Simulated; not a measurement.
System: 1T (CdI2-type) TiSe2 (undistorted form, which takes a superstructure on cooling). Method: r²SCAN-D4 (PAW).

Problem. Predict the interlayer binding energy, layer repeat distance and gap between the layers.

Solution. 
- interlayer binding energy: 17.5 meV/Å²
- layer repeat distance: 6.148 Å
- gap between the layers: 3.108 Å

Spin–orbit coupling is not included.

The program is a code for electronic structure.
